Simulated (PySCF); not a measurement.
PySCF input file for Si(F)4 cation (F4Si), SMILES F[Si](F)(F)F (connectivity only; charge and spin as stated), charge +1, multiplicity 2, r2SCAN/def2-TZVP. Geometry: ωB97X-D3(BJ)/def2-SVP. The spin state was assumed, not searched. The isomer is the one that the SMILES or the coordinates give; other isomers of the formula were not compared.

```python
import numpy as np
from pyscf import gto, scf, dft, lo
from pyscf.data import radii
from pyscf.prop.polarizability import uks as pol

mol = gto.M(
    atom='''
    F     1.00584269    0.00000001    1.13572324
    Si    0.00000000    0.00000000   -0.20676187
    F     0.00000000   -1.34604783   -0.97490844
    F    -1.00584270    0.00000001    1.13572324
    F    -0.00000000    1.34604781   -0.97490847
    ''',
    basis='def2-TZVP',
    charge=1,
    spin=1,
    max_memory=1600,
    verbose=4,
)
mf = dft.UKS(mol, xc='r2scan').density_fit(auxbasis='def2-universal-jkfit')
mf.grids.level = 4
mf.conv_tol = 1e-10
mf.max_cycle = 100
mf.kernel()
fine, coarse = mf.grids, dft.Grids(mol).set(level=1).build(with_non0tab=True)
for _ in range(3):  # follow internal instabilities
    mf.grids = coarse
    mo, _, stable, _ = mf.stability(return_status=True, nroots=4)
    mf.grids = fine
    if stable:
        break
    mf.kernel(mf.make_rdm1(mo, mf.mo_occ))
mf.analyze()

dm = mf.make_rdm1()
dma, dmb = (dm[0], dm[1]) if dm.ndim == 3 else (dm / 2, dm / 2)
S, Zs, sl = mol.intor('int1e_ovlp'), mol.atom_charges(), mol.aoslice_by_atom()[:, 2:]
def atom_sum(d, blocks=sl):
    return np.array([d[p0:p1].sum() for p0, p1 in blocks])
pop = {'Mulliken': (atom_sum(np.diag(dma @ S)), atom_sum(np.diag(dmb @ S)))}
for name, c in (('lowdin', lo.orth_ao(mol, 'lowdin', pre_orth_ao=None)), ('meta_lowdin', lo.orth_ao(mol, 'meta_lowdin'))):
    c = S @ c
    pop[name] = (atom_sum(np.diag(c.T @ dma @ c)), atom_sum(np.diag(c.T @ dmb @ c)))

for name, (a, b) in pop.items():
    print(name, 'charges', (Zs - a - b).round(4), 'spin', (a - b).round(4))
PS, RS = (dma + dmb) @ S, (dma - dmb) @ S
mayer = np.array([[(PS[a:b, c:d] * PS[c:d, a:b].T + RS[a:b, c:d] * RS[c:d, a:b].T).sum() for c, d in sl] for a, b in sl])
c = S @ lo.orth_ao(mol, 'lowdin', pre_orth_ao=None)
wa, wb = c.T @ dma @ c, c.T @ dmb @ c
wiberg = np.array([[2 * (wa[a:b, e:f]**2 + wb[a:b, e:f]**2).sum() for e, f in sl] for a, b in sl])
for i in range(mol.natm):
    for j in range(i):
        if max(mayer[i, j], wiberg[i, j]) > 0.1:
            print(f'bond order {mol.atom_symbol(j)}{j + 1}-{mol.atom_symbol(i)}{i + 1}: Mayer {mayer[i, j]:.3f}, Wiberg (Lowdin) {wiberg[i, j]:.3f}')
# multipoles about the centre of nuclear charge
Zn = np.array([gto.charge(mol.atom_pure_symbol(i)) for i in range(mol.natm)])
O = Zn @ mol.atom_coords() / Zn.sum()
R = mol.atom_coords() - O
with mol.with_common_orig(O):
    r, rr = mol.intor('int1e_r'), mol.intor('int1e_rr').reshape(3, 3, mol.nao, mol.nao)
dip = (Zs @ R - np.einsum('xij,ij->x', r, dma + dmb)) * 2.541746473
q2 = np.einsum('a,ax,ay->xy', Zs, R, R) - np.einsum('xyij,ij->xy', rr, dma + dmb)
quad = (1.5 * q2 - 0.5 * np.trace(q2) * np.eye(3)) * 1.3450342
print('dipole / D', dip.round(4), 'traceless quadrupole (Buckingham) / D A', quad.round(4))
# charges fitted to the electrostatic potential on shells of 1.4 to 2.0 van der Waals radii
rv = radii.VDW[Zn]
leb = dft.LebedevGrid.MakeAngularGrid(50)[:, :3]
pts = np.vstack([p for s in (1.4, 1.6, 1.8, 2.0) for i in range(mol.natm) for p in [mol.atom_coord(i) + s * rv[i] * leb]
                 for p in [p[(np.linalg.norm(p[:, None] - mol.atom_coords(), axis=2) >= s * rv - 1e-6).all(1)]]])
A = 1 / np.linalg.norm(pts[:, None] - mol.atom_coords(), axis=2)
V = A @ Zs - np.hstack([np.einsum('gij,ij->g', mol.intor('int1e_grids', grids=p), dma + dmb) for p in np.array_split(pts, 40)])
n = mol.natm
esp = np.linalg.solve(np.block([[A.T @ A, np.ones((n, 1))], [np.ones((1, n)), np.zeros((1, 1))]]), np.r_[A.T @ V, mol.charge])[:n]
print('ESP charges', esp.round(4))
p = pol.Polarizability(mf)
p.max_cycle_cphf = 60
try:
    alpha = p.polarizability()
except RuntimeError as err:
    print('polarisability failed:', err)
```

Log of the run:

```
PySCF version 2.14.0

[INPUT] verbose = 4
[INPUT] num. atoms = 5
[INPUT] num. electrons = 49
[INPUT] charge = 1
[INPUT] spin (= nelec alpha-beta = 2S) = 1
[INPUT] symmetry False subgroup None
[INPUT] Mole.unit = angstrom
[INPUT] Symbol           X                Y                Z      unit          X                Y                Z       unit  Magmom
[INPUT]  1 F      1.005842690000   0.000000010000   1.135723240000 AA    1.900767208496   0.000000018897   2.146205876904 Bohr   0.0
[INPUT]  2 Si     0.000000000000   0.000000000000  -0.206761870000 AA    0.000000000000   0.000000000000  -0.390723307303 Bohr   0.0
[INPUT]  3 F      0.000000000000  -1.346047830000  -0.974908440000 AA    0.000000000000  -2.543661749265  -1.842309948127 Bohr   0.0
[INPUT]  4 F     -1.005842700000   0.000000010000   1.135723240000 AA   -1.900767227393   0.000000018897   2.146205876904 Bohr   0.0
[INPUT]  5 F      0.000000000000   1.346047810000  -0.974908470000 AA    0.000000000000   2.543661711471  -1.842310004819 Bohr   0.0

nuclear repulsion = 266.321258821696
number of shells = 57
number of NR pGTOs = 247
number of NR cGTOs = 161
basis = def2-TZVP
ecp = {}


[settings echo left out]
init E= -689.485855425196
  alpha nocc = 25  HOMO = -0.439327952116555  LUMO = -0.081747279685878
  beta  nocc = 24  HOMO = -0.477413920914021  LUMO = -0.439327952116553

WARN: HOMO -0.439327952116555 >= LUMO -0.439327952116553

cycle= 1 E= -688.497482293442  delta_E= 0.988  |g|= 0.585  |ddm|= 1.66
  alpha nocc = 25  HOMO = -0.584968668010565  LUMO = -0.331701340959782
  beta  nocc = 24  HOMO = -0.59919972547651  LUMO = -0.584473349156334

WARN: HOMO -0.584968668010565 >= LUMO -0.584473349156334

cycle= 2 E= -687.646474988748  delta_E= 0.851  |g|= 1.56  |ddm|= 1.24
  alpha nocc = 25  HOMO = -0.639907851858358  LUMO = -0.342317601575218
  beta  nocc = 24  HOMO = -0.635877461336154  LUMO = -0.563940284392793
  HOMO = -0.635877461336  LUMO = -0.563940284393  gap/eV = 1.95751
[...]
spin_pop of  2 F 3dz^2    -0.00000
spin_pop of  2 F 3dxz     -0.00000
spin_pop of  2 F 3dx2-y2   -0.00001
spin_pop of  2 F 4dxy     -0.00000
spin_pop of  2 F 4dyz     -0.00000
spin_pop of  2 F 4dz^2    -0.00000
spin_pop of  2 F 4dxz     -0.00000
spin_pop of  2 F 4dx2-y2   -0.00000
spin_pop of  2 F 4f-3     -0.00000
spin_pop of  2 F 4f-2     -0.00000
spin_pop of  2 F 4f-1     -0.00000
spin_pop of  2 F 4f+0     -0.00000
spin_pop of  2 F 4f+1     -0.00000
spin_pop of  2 F 4f+2     -0.00000
spin_pop of  2 F 4f+3     -0.00000
spin_pop of  3 F 1s       -0.00001
spin_pop of  3 F 2s        0.00445
spin_pop of  3 F 3s       -0.00003
spin_pop of  3 F 4s       -0.00003
spin_pop of  3 F 5s       -0.00000
spin_pop of  3 F 2px       0.45510
spin_pop of  3 F 2py       0.00236
spin_pop of  3 F 2pz       0.04999
spin_pop of  3 F 3px       0.00125
spin_pop of  3 F 3py       0.00027
spin_pop of  3 F 3pz       0.00041
spin_pop of  3 F 4px      -0.00017
spin_pop of  3 F 4py      -0.00002
spin_pop of  3 F 4pz      -0.00003
spin_pop of  3 F 3dxy      0.00001
spin_pop of  3 F 3dyz     -0.00002
spin_pop of  3 F 3dz^2    -0.00011
spin_pop of  3 F 3dxz      0.00017
spin_pop of  3 F 3dx2-y2    0.00001
spin_pop of  3 F 4dxy     -0.00001
spin_pop of  3 F 4dyz     -0.00000
spin_pop of  3 F 4dz^2    -0.00002
spin_pop of  3 F 4dxz      0.00002
spin_pop of  3 F 4dx2-y2   -0.00005
spin_pop of  3 F 4f-3      0.00002
spin_pop of  3 F 4f-2     -0.00001
spin_pop of  3 F 4f-1     -0.00000
spin_pop of  3 F 4f+0     -0.00002
spin_pop of  3 F 4f+1     -0.00004
spin_pop of  3 F 4f+2      0.00000
spin_pop of  3 F 4f+3      0.00002
spin_pop of  4 F 1s       -0.00000
spin_pop of  4 F 2s       -0.00018
spin_pop of  4 F 3s       -0.00007
spin_pop of  4 F 4s       -0.00000
spin_pop of  4 F 5s       -0.00000
spin_pop of  4 F 2px       0.00530
spin_pop of  4 F 2py      -0.00039
spin_pop of  4 F 2pz      -0.00123
spin_pop of  4 F 3px      -0.00002
spin_pop of  4 F 3py      -0.00002
spin_pop of  4 F 3pz      -0.00006
spin_pop of  4 F 4px      -0.00000
spin_pop of  4 F 4py      -0.00002
spin_pop of  4 F 4pz      -0.00001
spin_pop of  4 F 3dxy     -0.00000
spin_pop of  4 F 3dyz     -0.00001
spin_pop of  4 F 3dz^2    -0.00000
spin_pop of  4 F 3dxz     -0.00000
spin_pop of  4 F 3dx2-y2   -0.00001
spin_pop of  4 F 4dxy     -0.00000
spin_pop of  4 F 4dyz     -0.00000
spin_pop of  4 F 4dz^2    -0.00000
spin_pop of  4 F 4dxz     -0.00000
spin_pop of  4 F 4dx2-y2   -0.00000
spin_pop of  4 F 4f-3     -0.00000
spin_pop of  4 F 4f-2     -0.00000
spin_pop of  4 F 4f-1     -0.00000
spin_pop of  4 F 4f+0     -0.00000
spin_pop of  4 F 4f+1     -0.00000
spin_pop of  4 F 4f+2     -0.00000
spin_pop of  4 F 4f+3     -0.00000
 ** Mulliken Spin Density (per atom)  **
spin density of  0 F =      0.51352
spin density of  1 Si =     -0.03357
spin density of  2 F =      0.00326
spin density of  3 F =      0.51352
spin density of  4 F =      0.00326
 ** Mulliken pop alpha/beta on meta-lowdin orthogonal AOs **
 ** Mulliken pop       alpha | beta **
pop of  0 F 1s        0.99998 | 0.99998
pop of  0 F 2s        0.94265 | 0.93820
pop of  0 F 3s        0.00105 | 0.00107
pop of  0 F 4s        0.00010 | 0.00013
pop of  0 F 5s        0.00002 | 0.00002
pop of  0 F 2px       0.96943 | 0.51434
pop of  0 F 2py       0.97544 | 0.97309
pop of  0 F 2pz       0.91620 | 0.86621
pop of  0 F 3px       0.00154 | 0.00029
pop of  0 F 3py       0.00091 | 0.00064
pop of  0 F 3pz       0.00086 | 0.00045
pop of  0 F 4px       0.00024 | 0.00041
pop of  0 F 4py       0.00010 | 0.00011
pop of  0 F 4pz       0.00047 | 0.00050
pop of  0 F 3dxy      0.00044 | 0.00043
pop of  0 F 3dyz      0.00074 | 0.00076
pop of  0 F 3dz^2     0.00134 | 0.00145
pop of  0 F 3dxz      0.00184 | 0.00167
pop of  0 F 3dx2-y2    0.00061 | 0.00060
pop of  0 F 4dxy      0.00007 | 0.00008
pop of  0 F 4dyz      0.00013 | 0.00013
pop of  0 F 4dz^2     0.00024 | 0.00026
pop of  0 F 4dxz      0.00036 | 0.00034
pop of  0 F 4dx2-y2    0.00009 | 0.00014
pop of  0 F 4f-3      0.00002 | 0.00000
pop of  0 F 4f-2      0.00001 | 0.00002
pop of  0 F 4f-1      0.00001 | 0.00001
pop of  0 F 4f+0      0.00001 | 0.00003
pop of  0 F 4f+1      0.00003 | 0.00007
pop of  0 F 4f+2      0.00004 | 0.00003
pop of  0 F 4f+3      0.00003 | 0.00000
pop of  1 Si 1s        0.99999 | 0.99999
pop of  1 Si 2s        0.99984 | 0.99985
pop of  1 Si 3s        0.29259 | 0.29961
pop of  1 Si 4s        0.00729 | 0.00757
pop of  1 Si 5s        0.00047 | 0.00048
pop of  1 Si 2px       0.99996 | 0.99996
pop of  1 Si 2py       0.99996 | 0.99996
pop of  1 Si 2pz       0.99996 | 0.99996
pop of  1 Si 3px       0.18963 | 0.19543
pop of  1 Si 3py       0.21354 | 0.21667
pop of  1 Si 3pz       0.21050 | 0.22145
pop of  1 Si 4px       0.00669 | 0.00713
pop of  1 Si 4py       0.00870 | 0.00870
pop of  1 Si 4pz       0.00729 | 0.00796
pop of  1 Si 5px       0.00083 | 0.00074
pop of  1 Si 5py       0.00235 | 0.00238
pop of  1 Si 5pz       0.00209 | 0.00202
pop of  1 Si 6px       0.00003 | 0.00002
pop of  1 Si 6py       0.00018 | 0.00018
pop of  1 Si 6pz       0.00010 | 0.00010
pop of  1 Si 3dxy      0.00914 | 0.00953
pop of  1 Si 3dyz      0.00590 | 0.00633
pop of  1 Si 3dz^2     0.00549 | 0.00818
pop of  1 Si 3dxz      0.00639 | 0.00688
pop of  1 Si 3dx2-y2    0.00435 | 0.00525
pop of  1 Si 4dxy      0.00255 | 0.00253
pop of  1 Si 4dyz      0.00404 | 0.00402
pop of  1 Si 4dz^2     0.00335 | 0.00330
pop of  1 Si 4dxz      0.00337 | 0.00352
pop of  1 Si 4dx2-y2    0.00253 | 0.00257
pop of  1 Si 4f-3      0.00048 | 0.00048
pop of  1 Si 4f-2      0.00112 | 0.00126
pop of  1 Si 4f-1      0.00143 | 0.00150
pop of  1 Si 4f+0      0.00032 | 0.00060
pop of  1 Si 4f+1      0.00031 | 0.00012
pop of  1 Si 4f+2      0.00098 | 0.00118
pop of  1 Si 4f+3      0.00051 | 0.00039
pop of  2 F 1s        0.99998 | 0.99998
pop of  2 F 2s        0.91683 | 0.91701
pop of  2 F 3s        0.00081 | 0.00087
pop of  2 F 4s        0.00020 | 0.00020
pop of  2 F 5s        0.00003 | 0.00003
pop of  2 F 2px       0.93947 | 0.93417
pop of  2 F 2py       0.88893 | 0.88933
pop of  2 F 2pz       0.93030 | 0.93153
pop of  2 F 3px       0.00049 | 0.00051
pop of  2 F 3py       0.00032 | 0.00034
pop of  2 F 3pz       0.00046 | 0.00052
pop of  2 F 4px       0.00020 | 0.00020
pop of  2 F 4py       0.00075 | 0.00077
pop of  2 F 4pz       0.00038 | 0.00039
pop of  2 F 3dxy      0.00142 | 0.00142
pop of  2 F 3dyz      0.00244 | 0.00245
pop of  2 F 3dz^2     0.00108 | 0.00108
pop of  2 F 3dxz      0.00049 | 0.00049
pop of  2 F 3dx2-y2    0.00179 | 0.00180
pop of  2 F 4dxy      0.00024 | 0.00024
pop of  2 F 4dyz      0.00044 | 0.00044
pop of  2 F 4dz^2     0.00018 | 0.00018
pop of  2 F 4dxz      0.00009 | 0.00009
pop of  2 F 4dx2-y2    0.00032 | 0.00032
pop of  2 F 4f-3      0.00004 | 0.00004
pop of  2 F 4f-2      0.00003 | 0.00003
pop of  2 F 4f-1      0.00005 | 0.00005
pop of  2 F 4f+0      0.00003 | 0.00003
pop of  2 F 4f+1      0.00000 | 0.00000
pop of  2 F 4f+2      0.00006 | 0.00007
pop of  2 F 4f+3      0.00003 | 0.00003
pop of  3 F 1s        0.99998 | 0.99998
pop of  3 F 2s        0.94265 | 0.93820
pop of  3 F 3s        0.00105 | 0.00107
pop of  3 F 4s        0.00010 | 0.00013
pop of  3 F 5s        0.00002 | 0.00002
pop of  3 F 2px       0.96943 | 0.51434
pop of  3 F 2py       0.97544 | 0.97309
pop of  3 F 2pz       0.91620 | 0.86621
pop of  3 F 3px       0.00154 | 0.00029
pop of  3 F 3py       0.00091 | 0.00064
pop of  3 F 3pz       0.00086 | 0.00045
pop of  3 F 4px       0.00024 | 0.00041
pop of  3 F 4py       0.00010 | 0.00011
pop of  3 F 4pz       0.00047 | 0.00050
pop of  3 F 3dxy      0.00044 | 0.00043
pop of  3 F 3dyz      0.00074 | 0.00076
pop of  3 F 3dz^2     0.00134 | 0.00145
pop of  3 F 3dxz      0.00184 | 0.00167
pop of  3 F 3dx2-y2    0.00061 | 0.00060
pop of  3 F 4dxy      0.00007 | 0.00008
pop of  3 F 4dyz      0.00013 | 0.00013
pop of  3 F 4dz^2     0.00024 | 0.00026
pop of  3 F 4dxz      0.00036 | 0.00034
pop of  3 F 4dx2-y2    0.00009 | 0.00014
pop of  3 F 4f-3      0.00002 | 0.00000
pop of  3 F 4f-2      0.00001 | 0.00002
pop of  3 F 4f-1      0.00001 | 0.00001
pop of  3 F 4f+0      0.00001 | 0.00003
pop of  3 F 4f+1      0.00003 | 0.00007
pop of  3 F 4f+2      0.00004 | 0.00003
pop of  3 F 4f+3      0.00003 | 0.00000
pop of  4 F 1s        0.99998 | 0.99998
pop of  4 F 2s        0.91683 | 0.91701
pop of  4 F 3s        0.00081 | 0.00087
pop of  4 F 4s        0.00020 | 0.00020
pop of  4 F 5s        0.00003 | 0.00003
pop of  4 F 2px       0.93947 | 0.93417
pop of  4 F 2py       0.88893 | 0.88933
pop of  4 F 2pz       0.93030 | 0.93153
pop of  4 F 3px       0.00049 | 0.00051
pop of  4 F 3py       0.00032 | 0.00034
pop of  4 F 3pz       0.00046 | 0.00052
pop of  4 F 4px       0.00020 | 0.00020
pop of  4 F 4py       0.00075 | 0.00077
pop of  4 F 4pz       0.00038 | 0.00039
pop of  4 F 3dxy      0.00142 | 0.00142
pop of  4 F 3dyz      0.00244 | 0.00245
pop of  4 F 3dz^2     0.00108 | 0.00108
pop of  4 F 3dxz      0.00049 | 0.00049
pop of  4 F 3dx2-y2    0.00179 | 0.00180
pop of  4 F 4dxy      0.00024 | 0.00024
pop of  4 F 4dyz      0.00044 | 0.00044
pop of  4 F 4dz^2     0.00018 | 0.00018
pop of  4 F 4dxz      0.00009 | 0.00009
pop of  4 F 4dx2-y2    0.00032 | 0.00032
pop of  4 F 4f-3      0.00004 | 0.00004
pop of  4 F 4f-2      0.00003 | 0.00003
pop of  4 F 4f-1      0.00005 | 0.00005
pop of  4 F 4f+0      0.00003 | 0.00003
pop of  4 F 4f+1      0.00000 | 0.00000
pop of  4 F 4f+2      0.00006 | 0.00007
pop of  4 F 4f+3      0.00003 | 0.00003
In total            25.00000 | 24.00000
 [note: PySCF takes these on meta-Lowdin orbitals]
 ** Mulliken atomic charges   ( Nelec_alpha | Nelec_beta ) **
charge of  0F =     -0.11646  (     4.81499      4.30147 )
charge of  1Si =      1.97795  (     5.99424      6.02781 )
charge of  2F =     -0.37252  (     4.68789      4.68463 )
charge of  3F =     -0.11646  (     4.81499      4.30147 )
charge of  4F =     -0.37252  (     4.68789      4.68463 )

WARN: System has nonzero charge 1; the dipole moment is origin-dependent.
Location of origin: [0. 0. 0.]

Dipole moment(X, Y, Z, Debye): -0.00000,  0.00000,  0.37976
Mulliken charges [ 0.0603  1.1124 -0.1165  0.0603 -0.1165] spin [ 0.524 -0.054  0.003  0.524  0.003]
lowdin charges [0.3035 0.037  0.178  0.3035 0.178 ] spin [ 0.5091 -0.0243  0.003   0.5091  0.003 ]
meta_lowdin charges [-0.1165  1.978  -0.3725 -0.1165 -0.3725] spin [ 0.5135 -0.0336  0.0033  0.5135  0.0033]
bond order F1-Si2: Mayer 0.906, Wiberg (Lowdin) 1.375
bond order Si2-F3: Mayer 1.394, Wiberg (Lowdin) 1.933
bond order F1-F4: Mayer 0.389, Wiberg (Lowdin) 0.475
bond order Si2-F4: Mayer 0.906, Wiberg (Lowdin) 1.375
bond order Si2-F5: Mayer 1.394, Wiberg (Lowdin) 1.933
dipole / D [-0.      0.      0.3798] traceless quadrupole (Buckingham) / D A [[ 3.3172 -0.     -0.    ]
 [-0.     -3.3873 -0.    ]
 [-0.     -0.      0.0702]]
ESP charges [ 0.0137  1.3179 -0.1727  0.0137 -0.1727]
Isotropic polarizability 24.782859319
Polarizability anisotropy 10.0738401355
```

Self-consistency was reached.

Cost: very roughly 10 core-minutes.
